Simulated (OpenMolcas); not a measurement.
**One shape, several levels: triplet BClO**

We compute a comparison of 6 runs (U-r2SCAN/STO-3G, UB3LYP/STO-3G, UM06-2X/STO-3G, UPBE/STO-3G, UPBE0/STO-3G, ROMP2/STO-3G) of triplet BClO. 

The results are computed with OpenMolcas 26.06.

2 further runs of the same task are left out: 1 for a known fault of the program, 1 set aside as unsound or not needed.

**1. Starting point**

BClO: 3 atoms, total charge 0, spin state triplet. As SMILES of the parent species, `O=BCl`. The coordinates come from a GFN2-xTB relaxation. That shape belongs to the parent species and isn't relaxed for this state.

Bond lengths: O1–B2 1.193 Å, B2–Cl3 1.639 Å. Angles: O1–B2–Cl3 179.9°.

**2. A single-point energy at U-r2SCAN/STO-3G (run 1)**

Input file geom.xyz:

```xyz
3

O      1.019560     0.606200     0.626990
B      0.113080     0.066620     0.069470
Cl    -1.132640    -0.672810    -0.696460
```

Input file mol.inp:

```
* BClO Kohn-Sham DFT
&gateway
baslib = $CurrDir
coord = geom.xyz
basis = STO-3G
group = NoSym
&seward
gridinput
Grid=UltraFine
End of Grid
&scf
uhf
spin = 3
ksdft = 2
1.0 MGGA_X_R2SCAN
1.0 MGGA_C_R2SCAN
thresholds = 1e-10 1e-07 1e-07 1e-05
prorbitals = 1 1
```

The basis set STO-3G is read from a file made from the Basis Set Exchange's data (not shown).

Started as:

```
export MOLCAS_MEM=1860
pymolcas mol.inp > mol.log
```

Standard output:

```text
--- Start Module: gateway ---
[...]
--- Stop Module: gateway /rc=_RC_ALL_IS_WELL_ ---
--- Start Module: seward ---
[...]
      Basis functions           19
--- Stop Module: seward /rc=_RC_ALL_IS_WELL_ ---
--- Start Module: scf ---
[...]
       Convergence after  21 Iterations
[...]
::    Total KS-DFT energy                            -553.6431378148
[...]
      Total spin, S                                     1.0013872249
[...]
      Total electronic charge=   30.000000
      Total            charge=   -0.000000
[...]
      Dipole Moment (debye):
      Origin of the operator (angstrom)=   -0.3559   -0.2113   -0.2188
                   X=  3.3548E-01               Y=  2.0441E-01               Z=  2.0687E-01           Total=  4.4399E-01
      Quadrupole Moment (debye*angstrom):
[...]
--- Stop Module: scf /rc=_RC_ALL_IS_WELL_ ---
[...]
```

Wall time 8.1 s (1 thread of Arm Neoverse V1, shared host); peak memory 0.37 GiB.

**3. The energy at UB3LYP/STO-3G (run 2)**

geom.xyz is that of step 2.

Input file mol.inp:

```
* BClO Kohn-Sham DFT

&GATEWAY
  BasLib=$CurrDir
  Coord=geom.xyz
  Basis=STO-3G
  Group=NoSym

&SEWARD
  GridInput
  Grid=UltraFine
  End of Grid

&SCF
  UHF
  Spin=3
  KSDFT=B3LYP
  Thresholds=1e-10 1e-07 1e-07 1e-05
  PrOrbitals=1 1
```

The basis set STO-3G is read from a file made from the Basis Set Exchange's data (not shown).

Started as:

```
export MOLCAS_MEM=1860
pymolcas mol.inp > mol.log
```

Standard output:

```text
--- Start Module: gateway ---
[...]
--- Stop Module: gateway /rc=_RC_ALL_IS_WELL_ ---
--- Start Module: seward ---
[...]
      Basis functions           19
--- Stop Module: seward /rc=_RC_ALL_IS_WELL_ ---
--- Start Module: scf ---
[...]
       Convergence after  17 Iterations
[...]
::    Total KS-DFT energy                            -553.6764972904
[...]
      Total spin, S                                     1.0008485299
[...]
      Total electronic charge=   30.000000
      Total            charge=   -0.000000
[...]
      Dipole Moment (debye):
      Origin of the operator (angstrom)=   -0.3559   -0.2113   -0.2188
                   X=  3.3221E-01               Y=  1.9601E-01               Z=  2.0413E-01           Total=  4.3641E-01
      Quadrupole Moment (debye*angstrom):
[...]
--- Stop Module: scf /rc=_RC_ALL_IS_WELL_ ---
[...]
```

It took 6 s on 1 thread of Arm Neoverse V1, shared host; peak memory 0.37 GiB.

**4. A single-point energy at UM06-2X/STO-3G (run 3)**

geom.xyz is that of step 3.

Input file mol.input:

```
&GATEWAY
 BasLib = $CurrDir
 Coord = geom.xyz
 Basis = STO-3G
 Group = NoSym

&SEWARD
 GridInput
 Grid=UltraFine
 End of Grid

&SCF
 UHF
 Spin = 3
 KSDFT = M062X
 Thresholds = 1e-10 1e-07 1e-07 1e-05
 PrOrbitals = 1 1
```

The basis set STO-3G is read from a file made from the Basis Set Exchange's data (not shown).

Started as:

```
export MOLCAS_MEM=1860
pymolcas mol.input > mol.log
```

Standard output:

```text
--- Start Module: gateway ---
[...]
--- Stop Module: gateway /rc=_RC_ALL_IS_WELL_ ---
--- Start Module: seward ---
[...]
      Basis functions           19
--- Stop Module: seward /rc=_RC_ALL_IS_WELL_ ---
--- Start Module: scf ---
[...]
       Convergence after  21 Iterations
[...]
::    Total KS-DFT energy                            -553.7005648116
[...]
      Total spin, S                                     1.0010247763
[...]
      Total electronic charge=   30.000000
      Total            charge=   -0.000000
[...]
      Dipole Moment (debye):
      Origin of the operator (angstrom)=   -0.3559   -0.2113   -0.2188
                   X=  6.1669E-01               Y=  3.7142E-01               Z=  3.7978E-01           Total=  8.1394E-01
      Quadrupole Moment (debye*angstrom):
[...]
--- Stop Module: scf /rc=_RC_ALL_IS_WELL_ ---
[...]
```

It took 8.1 s on 1 thread of Arm Neoverse V1, shared host; peak memory 0.37 GiB.

Runs 4 to 5 aren't shown in full; the table further down has their settings and results.

**5. A single-point energy at ROMP2/STO-3G (run 6)**

geom.xyz is that of step 4.

Input file mol.input:

```
&GATEWAY
  BasLib=$CurrDir
  Coord=geom.xyz
  Basis=STO-3G
  Group=NoSym

&SEWARD

&SCF
  UHF
  Spin=3
  Thresholds=1e-10 1e-07 1e-07 1e-05
  PrOrbitals=1 1

&RASSCF
  FileOrb=$Project.UnaOrb
  Spin=3
  Nactel=2 0 0
  Inactive=14
  Ras2=2
  OutOrbitals=Canonical
  OrbListing=Nothing

&CASPT2
  IPEA=0.0
  Frozen=7
```

The basis set STO-3G is read from a file made from the Basis Set Exchange's data (not shown).

Started as:

```
export MOLCAS_MEM=1860
pymolcas mol.input > mol.log
```

Standard output:

```text
--- Start Module: gateway ---
[...]
--- Stop Module: gateway /rc=_RC_ALL_IS_WELL_ ---
[...]
      Basis functions           19
[...]
       Convergence after  24 Iterations
[...]
::    Total SCF energy                               -552.6200147107
[...]
      Total spin, S                                     1.0036075510
[...]
--- Start Module: rasscf ---
[...]
      Number of active orbitals                  2
[...]
      Spin quantum number                      1.0
[...]
      Active orbitals                            2
[...]
      Number of CSFs                             1
[...]
      Number of root(s) required                 1
[...]
      Convergence after  7 iterations
[...]
      printout of CI-coefficients larger than  0.05 for root  1
      energy=    -552.617019
      conf/sym  11     Coeff  Weight
             1  uu   1.00000 1.00000
      Natural orbitals and occupation numbers for root  1
      sym 1:   1.000000   1.000000
      ************************************************************************************************************************
      *                                                    Final results                                                     *
[...]
::    RASSCF root number  1 Total energy:   -552.61701908
[...]
      Total electronic charge=   30.000000
      Total            charge=   -0.000000
[...]
      Dipole Moment (debye):
      Origin of the operator (angstrom)=   -0.3559   -0.2113   -0.2188
                   X=  7.4472E-01               Y=  4.4976E-01               Z=  4.5876E-01           Total=  9.8354E-01
      Quadrupole Moment (debye*angstrom):
[...]
--- Stop Module: rasscf /rc=_RC_ALL_IS_WELL_ ---
--- Start Module: caspt2 ---
[...]
 ###    WARNING: User changed nr of frozen orbitals.                         ###
 ###############################################################################
[...]
      E2 (Variational):          -0.0534098003
      Total energy:            -552.6704288754
[...]
      Reference weight:           0.97182
[...]
::    CASPT2 Root  1     Total energy:   -552.67042888
[...]
--- Stop Module: caspt2 /rc=_RC_ALL_IS_WELL_ ---
[...]
```

Run time: 2.7 s. Hardware: 1 thread of Arm Neoverse V1, shared host; peak memory 0.37 GiB.

**6. Overview of the runs**

```csv
run,level,integration grid,frozen core orbitals,energy (Eh),dipole moment (D),⟨S²⟩,wall time
1,U-r2SCAN/STO-3G,UltraFine,–,-553.643138,0.44,2.004,8.1 s
2,UB3LYP/STO-3G,UltraFine,–,-553.676497,0.44,2.003,6 s
3,UM06-2X/STO-3G,UltraFine,–,-553.700565,0.81,2.003,8.1 s
4,UPBE/STO-3G,UltraFine,–,-553.366347,0.15,2.002,6.3 s
5,UPBE0/STO-3G,UltraFine,–,-553.454037,0.61,2.003,5.4 s
6,ROMP2/STO-3G,–,7,-552.670429,–,–,2.7 s
```

**7. Outcome**

| quantity | value |
| --- | --- |
| run 6: total energy | -552.67043 Eh |

What this shows: Over runs 1, 2, 3, 4, 5 the dipole moment (its size) runs from 0.15 D (UPBE/STO-3G) to 0.81 D (UM06-2X/STO-3G). Totals of different functionals can't be ranked against each other. In runs 1, 2, 3, 4, 5, 6 the basis is minimal, so the values are rough. All runs together took 37 s, the longest 8.1 s.
